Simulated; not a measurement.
## 1T (CdI2-type) TaSe2 (undistorted form, which takes a superstructure on cooling)

These are PBE-D3(BJ) (plane waves, PAW) values and carry that method's errors.

Run with plane-wave cutoff 520 eV, scalar-relativistic PAW data made under PBE.

Cell: relaxed at this level.

```json
{
 "volume_per_atom": "21.00 Å³/atom",
 "lattice_parameter_a": "3.440 Å",
 "lattice_parameter_c": "6.145 Å"
}
```

Note: the relaxation could not lower the start's symmetry, so the cell can be a saddle point above a distorted one; the bulk modulus comes from volumes at which shape and atoms were relaxed.

Spin–orbit coupling is not included.

Static lattice: no zero-point or thermal effects.

Cost on a shared machine: about 20 core-minutes (a rough figure).

The program is a code for electronic structure.
